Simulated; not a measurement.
A run for the program: U-BHLYP/def2-TZVPP on SO2 (SMILES O=S=O), 2S+1 = 3, a spin state set in the input, which need not be the lowest, at the other state's geometry.

Input:
```yaml
crystal:
  periodic: [false, false, false]
  atoms:
    - {symbol: O, position_ang: [-1.23050770, -0.39238009, 0.00000000]}
    - {symbol: S, position_ang: [-0.00788686, 0.36567011, 0.00000000]}
    - {symbol: O, position_ang: [1.24628141, -0.33896014, 0.00000000]}
basis:
  gaussian:
    orbitals: def2-TZVPP
hamiltonian:
  xc: {name: BHLYP}
magnetization: {spin_polarized: true, initial_magnetization: 2}
```

The log:

```
WARN dft: RAYON_NUM_THREADS=1 ignored (pool sized by the plan → 1); use --threads N
Functional definition: BHLYP
integrals: 0.03 GiB planned
689 factors; their error is unknown
mean field: 0.35 GiB planned
mean field evaluation 1: about -14920.7100 eV, gradient 3.8e1 eV
mean field evaluation 2: about -14915.2776 eV, gradient 5.6e1 eV
mean field evaluation 4: about -14925.6353 eV, gradient 8.8e-1 eV
mean field evaluation 8: about -14925.6441 eV, gradient 4.8e-2 eV
mean field evaluation 16: about -14925.6947 eV, gradient 5.3e-4 eV
mean field evaluation 32: about -14925.0615 eV, gradient 6.4e0 eV
mean field -14925.69466265 eV, -548.5091618532 hartree, gradient 1.9e-5 eV, S^2 2.028786; 2 other end points of the search recorded, 0 dependent functions left out
reference -14925.69477668 eV, -548.5091660435 hartree; 17, 15 occupied and 87, 89 virtual orbitals, 689 factors
Total energy: -14925.69477668 eV, -548.5091660435 hartree
```

The run converged.

Cost: about 4 core-seconds (a rough figure).
